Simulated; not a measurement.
The input, for the program:

```yaml
crystal:
  periodic: [false, false, false]
  atoms:
    - {symbol: Co, position_ang: [-0.015433, -0.009008, 1.395640]}
    - {symbol: N, position_ang: [-0.016266, -0.025151, -0.159513]}
    - {symbol: H, position_ang: [0.031698, 0.034159, -1.236127]}
basis:
  gaussian: {orbitals: STO-3G}
total_charge: 1
magnetization: {spin_polarized: false}
hamiltonian: {xc: {name: r2SCAN}}
correlation: {method: ccsd_t, electrons: all, diis_vectors: 4}
scf: {lower_state_search: off}
```

```sh
$ dft run in.yaml --threads 1 --pin off --events-out ev --progress --plain --max-ram 2393MiB
```

Log:

```
these checks for a lower state are left out or cut short: stability, starts, cluster_reference, orbital_swaps, neighbouring_geometries, increment
233 factors; integrals over basis functions are off by at most 5.7e-4 eV
mean field evaluation 1: about -38415.3565 eV, gradient 1.9e2 eV
mean field evaluation 2: about -38415.3183 eV, gradient 1.9e2 eV
mean field evaluation 4: about -38262.2329 eV, gradient 1.9e2 eV
mean field evaluation 8: about -38469.1806 eV, gradient 2.4e2 eV
mean field evaluation 16: about -38687.4669 eV, gradient 5.9e0 eV
mean field -38687.97420988 eV, -1421.7568285625 hartree, gradient 4.8e-6 eV, S^2 0.000000; 0 other end points of the search recorded, 0 dependent functions left out
reference -38642.26823888 eV, -1420.0771651086 hartree; 17, 17 occupied and 7, 7 virtual orbitals, 233 factors
second order -13.24023110 eV of doubles, -1.36914557 eV of singles
cycle   1  -4.72702095 eV  change     9.2e0 eV  update   6.6e-1
cycle   2  -9.83124892 eV  change    -5.1e0 eV  update   7.2e-1
cycle   3  -10.07846704 eV  change   -2.5e-1 eV  update   8.3e-2
cycle   4  -10.04603384 eV  change    3.2e-2 eV  update   4.4e-2
cycle   5  -10.27937589 eV  change   -2.3e-1 eV  update   3.3e-2
...
cycle 290  -10.34951752 eV  change    1.3e-5 eV  update   1.9e-4
cycle 291  -10.34959429 eV  change   -7.7e-5 eV  update   1.9e-4
cycle 292  -10.34958596 eV  change    8.3e-6 eV  update   1.9e-4
cycle 293  -10.34956666 eV  change    1.9e-5 eV  update   1.9e-4
cycle 294  -10.34953724 eV  change    2.9e-5 eV  update   1.9e-4
cycle 295  -10.34953300 eV  change    4.2e-6 eV  update   1.9e-4
cycle 296  -10.34944056 eV  change    9.2e-5 eV  update   1.9e-4
cycle 297  -10.34951537 eV  change   -7.5e-5 eV  update   1.9e-4
cycle 298  -10.34950975 eV  change    5.6e-6 eV  update   1.9e-4
cycle 299  -10.34952713 eV  change   -1.7e-5 eV  update   1.9e-4
Error: not converged in 300 cycles: update norm 1.875e-4, energy change -5.382e-6 eV, smallest ratio of the change in the update to the step in singles and doubles: 1.7e-2
```

The run gave no result to rely on (not converged).

Ran on 1 thread of Arm Neoverse V1, shared host: 5 s wall, 0.07 GiB peak host memory.
